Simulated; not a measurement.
## Band gap of Si (P6₃/mmc, No. 194, 4 atoms in the cell; start mp-165; another form than the element's usual one) at several levels of theory

No measured value is used here.

| level (code) | value (eV) | cell (Å³/atom) |
|---|---|---|
| LDA | 0.27 | 19.68 |
| PBEsol | 0.29 | 20.03 |
| HSE06 | 0.95 (indirect) | 20.03 |
| PBE0 | 1.60 (indirect) | 20.03 |
| r²SCAN0 | 1.67 (indirect) | 20.03 |
| G0W0@HSE06 | 1.22 ± 0.03 (indirect) | 20.06 |
| G0W0@HSE06+SOC | 1.21 ± 0.03 | 20.06 |
| G0W0@PBEsol | 0.95 ± 0.001 (indirect) | 20.05 |
| G0W0@PBEsol+SOC | 0.93 ± 0.001 | 20.05 |

Computed values are for a static lattice.  A ± on a computed value is a rough bar: the spread of its extrapolation, a floor set from checks against published values, or a statistical error. G0W0@PBEsol, G0W0@PBEsol+SOC: the bar of 0.001 eV holds only the spread of the basis fit and the last step in k mesh, which left the mesh along c unchanged, so the true uncertainty is much larger. LDA, PBEsol: the gap is read on the k mesh or supercell of the run alone and can be too large. LDA, PBEsol: the relaxation could not lower the start's symmetry, so the cell can be a saddle point above a distorted one. G0W0@HSE06, G0W0@HSE06+SOC: GW on a hybrid start was not checked against another program. G0W0@HSE06+SOC, G0W0@PBEsol+SOC: spin–orbit coupling enters as the shift of the gap found with a semilocal functional. Values are at the PBEsol cell; LDA at the level's own equilibrium cell; PBEsol at the level's own relaxed cell. Cutoffs and k meshes differ between the levels. The program's density-functional and Hartree–Fock values are scalar-relativistic unless marked +SOC, with PAW data made under PBE.

A start named mp-… is a Materials Project structure, which need not be a measured phase.

The program is a code for electronic structure.
